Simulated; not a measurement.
## Molecular dynamics, step by step

CH₆NO₂ (SMILES [NH4+].OC=O) (charge +1), singlet, PBE0-D4/def2-SVP. Settings (timestep in fs, temperature in K; T counts 24 degrees of freedom):

```yaml
hamiltonian: {xc: pbe0, dispersion: d4}
md: {n_steps: 30, timestep: 0.25, temperature: 1500, ensemble: nve, seed: 210, initial_velocities: maxwell_boltzmann}
```

Start (the SMILES describes the start alone):

| atom | x (Å) | y (Å) | z (Å) |
| --- | --- | --- | --- |
| N1 | 0.1471 | -0.0319 | -1.9534 |
| H2 | 1.1111 | 0.1584 | -2.2272 |
| H3 | -0.1242 | -0.9459 | -2.3140 |
| H4 | -0.4578 | 0.6800 | -2.3619 |
| H5 | 0.0743 | -0.0097 | -0.8826 |
| O6 | -0.0231 | 0.1643 | 2.8750 |
| C7 | -0.4020 | -0.1403 | 1.6704 |
| O8 | 0.2050 | 0.1654 | 0.6608 |
| H9 | 0.8081 | 0.6680 | 2.8559 |
| H10 | -1.3384 | -0.7085 | 1.6770 |

| step | time (fs) | potential energy less the start (meV) | kinetic energy (meV) | T (K) |
| --- | --- | --- | --- | --- |
| 0 | 0.00 | 0.0 | 1551.1 | 1500 |
| 2 | 0.50 | 46.1 | 1505.3 | 1456 |
| 4 | 1.00 | 151.6 | 1400.4 | 1354 |
| 6 | 1.50 | 282.9 | 1269.6 | 1228 |
| 8 | 2.00 | 406.0 | 1146.8 | 1109 |
| 10 | 2.50 | 502.8 | 1049.9 | 1015 |
| 12 | 3.00 | 576.5 | 976.0 | 944 |
| 14 | 3.50 | 642.7 | 909.5 | 880 |
| 16 | 4.00 | 715.8 | 836.3 | 809 |
| 18 | 4.50 | 800.5 | 751.8 | 727 |
| 20 | 5.00 | 890.7 | 661.8 | 640 |
| 22 | 5.50 | 974.0 | 578.7 | 560 |
| 24 | 6.00 | 1035.9 | 517.1 | 500 |
| 26 | 6.50 | 1062.4 | 490.7 | 475 |
| 28 | 7.00 | 1043.9 | 509.2 | 492 |
| 30 | 7.50 | 978.9 | 574.0 | 555 |

Step 8, positions (Å) and forces (eV/Å):

```json
{"atom": "N1", "x": "0.154", "y": "-0.032", "z": "-1.949", "Fx": "-3.001", "Fy": "-2.608", "Fz": "0.029"}
{"atom": "H2", "x": "1.090", "y": "0.147", "z": "-2.154", "Fx": "2.542", "Fy": "0.473", "Fz": "-0.432"}
{"atom": "H3", "x": "-0.094", "y": "-0.991", "z": "-2.368", "Fx": "0.393", "Fy": "1.726", "Fz": "0.441"}
{"atom": "H4", "x": "-0.421", "y": "0.697", "z": "-2.406", "Fx": "0.038", "Fy": "-0.305", "Fz": "0.467"}
{"atom": "H5", "x": "0.027", "y": "-0.140", "z": "-0.862", "Fx": "0.086", "Fy": "0.907", "Fz": "-0.463"}
{"atom": "O6", "x": "-0.007", "y": "0.152", "z": "2.891", "Fx": "-1.002", "Fy": "-0.460", "Fz": "-1.497"}
{"atom": "C7", "x": "-0.409", "y": "-0.131", "z": "1.673", "Fx": "1.205", "Fy": "0.501", "Fz": "0.239"}
{"atom": "O8", "x": "0.188", "y": "0.179", "z": "0.658", "Fx": "0.705", "Fy": "0.359", "Fz": "-0.147"}
{"atom": "H9", "x": "0.768", "y": "0.679", "z": "2.699", "Fx": "1.124", "Fy": "0.653", "Fz": "0.617"}
{"atom": "H10", "x": "-1.294", "y": "-0.674", "z": "1.540", "Fx": "-2.089", "Fy": "-1.245", "Fz": "0.746"}
```

Step 16, positions (Å) and forces (eV/Å):

```csv
atom,x,y,z,Fx,Fy,Fz
N1,0.154,-0.039,-1.946,-0.514,-2.329,-0.205
H2,1.148,0.150,-2.093,0.169,0.052,0.126
H3,-0.051,-0.978,-2.407,0.276,1.463,0.263
H4,-0.384,0.705,-2.433,0.002,-0.391,0.713
H5,-0.017,-0.236,-0.858,0.164,1.516,-0.897
O6,0.008,0.138,2.903,0.379,0.805,-3.072
C7,-0.413,-0.120,1.676,-0.790,-0.998,-0.114
O8,0.172,0.194,0.656,1.176,0.634,-0.099
H9,0.763,0.708,2.567,-0.094,-0.336,1.696
H10,-1.317,-0.681,1.431,-0.767,-0.416,1.590
```

Step 22, positions (Å) and forces (eV/Å):

```tsv
atom	x	y	z	Fx	Fy	Fz
N1	0.152	-0.048	-1.943	1.942	-0.850	0.214
H2	1.203	0.155	-2.047	-1.740	-0.267	0.329
H3	-0.012	-0.932	-2.430	-0.046	-0.045	-0.425
H4	-0.356	0.701	-2.437	-0.196	-0.095	0.630
H5	-0.046	-0.272	-0.876	0.156	1.580	-0.793
O6	0.019	0.129	2.908	0.809	1.374	-3.809
C7	-0.417	-0.114	1.678	-2.058	-1.946	-0.603
O8	0.162	0.206	0.654	1.135	0.662	0.136
H9	0.761	0.725	2.508	-0.518	-0.794	2.228
H10	-1.358	-0.699	1.388	0.516	0.379	2.094
```

Last step (30):

N1  (0.155, -0.062, -1.939)
H2  (1.219, 0.153, -1.974)
H3  (0.038, -0.878, -2.478)
H4  (-0.326, 0.694, -2.421)
H5  (-0.080, -0.270, -0.924)
O6  (0.036, 0.120, 2.906)
C7  (-0.428, -0.112, 1.679)
O8  (0.151, 0.223, 0.651)
H9  (0.743, 0.723, 2.503)
H10  (-1.394, -0.709, 1.400)
(Å)

Hardware: 4 CPU threads of an AMD EPYC 7R43, shared host. Wall time about 22 s.
